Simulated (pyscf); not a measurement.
Elementary routes open to NH₃ + H₂N–SiH: [singlet] in the gas phase (singlet surface):
A. H₂N–SiH₂–NH₂ (H–N broken; N–Si, H–Si formed)
B. HN=SiH₂ + NH₃ (H–N, H–N broken; H–Si, H–N formed)

Structures and frequencies: ωB97X-D3(BJ)/def2-SVP in PySCF. MP2 and CC: frozen core, UHF for open shells. ΔMP2 is the change of the MP2 total energy from the triple- to the quadruple-zeta basis.

Task: Rank the routes by free-energy barrier at 900 K, lowest first, for CCSD(T)/def2-TZVPP + ΔMP2(QZVPP) energies (ideal gas, 1 atm, RRHO with modes under 100 cm⁻¹ raised to 100, one conformer, R ln 2 for chiral ones without a mode under 150 cm⁻¹).

Result: A (51.6 kcal/mol), B (70.2 kcal/mol)

Route A is the fastest of these, ahead of the next by 18.7 kcal/mol. The most stable products are those of A (ΔG = -21.9 kcal/mol), so kinetics and thermodynamics agree. At 298 K A is still the fastest. A: On the reactant side the descent ends in an adduct with a N–Si contact, 15.0 kcal/mol under the separated species and 37.5 kcal/mol under the saddle at ωB97X-D3(BJ)/def2-TZVP. B: On the reactant side the descent ends in a complex, 6.1 kcal/mol under the separated species and 46.6 kcal/mol under the saddle at ωB97X-D3(BJ)/def2-TZVP. On the product side the descent ends in a complex, 5.1 kcal/mol under the separated species and 29.3 kcal/mol under the saddle at ωB97X-D3(BJ)/def2-TZVP. In energy, the saddle of a route not ranked here, the exit to H₂N–Si:–NH₂ [singlet] + H₂, lies under both of these (+18.8 kcal/mol at ωB97M-D3(BJ), without the entropy term that raises the free-energy barriers at 900 K, so not to be set against them). Only these routes are compared; each barrier is that of the saddle found, and lower ones may exist. The CCSD(T) − MP2 part came from the unnamed code, without density fitting, on the same reference.
